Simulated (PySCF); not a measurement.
All of these have the formula C5H9N. Level of theory: PySCF, TDDFT CAM-B3LYP/def2-SVPD, vertical, gas phase, core orbitals frozen in the response. Geometries: GFN2-xTB; one conformer of each isolated species. Triplets are in the Tamm–Dancoff approximation.

A. `C=NC1CCC1`
B. `[H]/N=C/C/C=C/C`
C. `C#CCN(C)C`
D. `C#CC[C@H](C)N`

Lowest singlet levels (six at most, fewer where fewer were computed) with oscillator strengths:

1. 237 nm (f 0.007); 189 nm (f 0.225); 174 nm (f 0.047); 172 nm (f 0.019); 165 nm (f 0.001); 160 nm (f 0.285); T1 4.34 eV
2. 202 nm (f 0.022); 190 nm (f 0.002); 182 nm (f 0.009); 179 nm (f 0.002); 176 nm (f 0.001); 174 nm (f 0.013); T1 5.50 eV
3. 189 nm (f 0.011); 186 nm (f 0.000); 178 nm (f 0.002); 178 nm (f 0.001); 164 nm (f 0.022); 163 nm (f 0.035); T1 5.54 eV
4. 252 nm (f 0.001); 170 nm (f 0.074); 165 nm (f 0.247); 163 nm (f 0.001); 157 nm (f 0.027); 155 nm (f 0.106); T1 4.12 eV

Problem. Which spectrum belongs to which structure?

Solution. 1 = B, 2 = C, 3 = D, 4 = A.
- A: S1 at 4.92 eV, HOMO→LUMO (96%); Löwdin shares by element: HOMO nitrogen 57%, carbon 24% or more, hydrogen 6% or more; LUMO carbon 38% or more, nitrogen 34%, hydrogen 17% or more; HOMO -8.63 and LUMO 0.90 eV; point group Cs.
- B: S1 at 5.22 eV, HOMO-1→LUMO (51%), HOMO→LUMO (33%), HOMO-1→LUMO+4 (8%); Löwdin shares by element: HOMO carbon 58% or more, nitrogen 14% (atoms not listed hold the other 28%); LUMO carbon 49% or more, nitrogen 24% (atoms not listed hold the other 27%); HOMO -8.50 and LUMO 0.78 eV.
- C: S1 at 6.13 eV, HOMO→LUMO (85%), HOMO→LUMO+1 (9%); Löwdin shares by element: HOMO nitrogen 58%, carbon 23% or more (atoms not listed hold the other 19%); LUMO carbon 48% or more (atoms not listed hold the other 52%); HOMO -7.82 and LUMO 1.32 eV.
- D: S1 at 6.56 eV, HOMO→LUMO (74%), HOMO→LUMO+2 (10%); Löwdin shares by element: HOMO nitrogen 59%, carbon 13% or more, hydrogen 12% or more (atoms not listed hold the other 16%); LUMO carbon 44% or more (atoms not listed hold the other 56%); HOMO -8.43 and LUMO 1.33 eV.

Cost: 4 timed runs behind this (TDDFT CAM-B3LYP/def2-SVPD; inputs of 15 atoms) needed 32 s to 2.5 min of wall time each, on one thread of various Arm Neoverse and Intel Xeon processors (where recorded). Some hosts were shared with other jobs.
